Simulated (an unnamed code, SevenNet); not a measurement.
## Rock-salt BaO, cohesive energy

Reference value: 5.08 ± 0.03 eV/atom (worked out here from tabulated enthalpies at 298 K, copied from a table, unchecked, brought to a static lattice with a Debye model, atoms in their spin–orbit ground levels; inputs from the CRC Handbook).

Question: What do SevenNet-0, LDA, PBE, PBEsol, B3LYP (VWN-RPA form), HSE06, Hartree–Fock give, and how far is each from the reference?

Answer: 
```json
[
 {"level (code)": "SevenNet-0", "value (eV/atom)": "4.64", "cell (Å³/atom)": "22.03", "error (eV/atom)": "-0.44"},
 {"level (code)": "LDA (unnamed code)", "value (eV/atom)": "5.86", "cell (Å³/atom)": "20.06", "error (eV/atom)": "+0.78"},
 {"level (code)": "PBE (unnamed code)", "value (eV/atom)": "5.02", "cell (Å³/atom)": "21.65", "error (eV/atom)": "-0.06"},
 {"level (code)": "PBEsol (unnamed code)", "value (eV/atom)": "5.35", "cell (Å³/atom)": "20.68", "error (eV/atom)": "+0.27"},
 {"level (code)": "B3LYP (VWN-RPA form) (unnamed code)", "value (eV/atom)": "4.68", "cell (Å³/atom)": "21.95", "error (eV/atom)": "-0.40"},
 {"level (code)": "HSE06 (unnamed code)", "value (eV/atom)": "4.80", "cell (Å³/atom)": "21.16", "error (eV/atom)": "-0.28"},
 {"level (code)": "Hartree–Fock (unnamed code)", "value (eV/atom)": "3.12", "cell (Å³/atom)": "22.38", "error (eV/atom)": "-1.96"}
]
```

Leaving aside SevenNet-0 (doubt noted below): Once the reference is moved by up to 0.20 eV/atom (a margin picked here for doubts on the reference and the settings) and values within 0.03 eV/atom count as equal, the nearest can be PBE (-0.06 eV/atom), PBEsol (+0.27 eV/atom) or HSE06 (-0.28 eV/atom). Of all the levels but SevenNet-0, Hartree–Fock (-1.96 eV/atom) misses by most.

Free atoms are spin-polarised, in the lowest state found; at levels without +SOC their spin–orbit coupling is left out.  Density-functional levels without +SOC have no spin–orbit coupling, which shifts binding energies of heavy elements. SevenNet-0: free atoms can lie outside what these potentials were trained on. Each level is taken at its own relaxed cell. Cutoffs and k meshes differ between the levels. The unnamed code's density-functional and Hartree–Fock values are scalar-relativistic unless marked +SOC, with PAW data made under PBE.

Machine-learned potentials (SevenNet-0) are trained on DFT data: a solid inside that data is no test of them.

Differences are worked out from the printed values.

The unnamed code is a first-principles code.
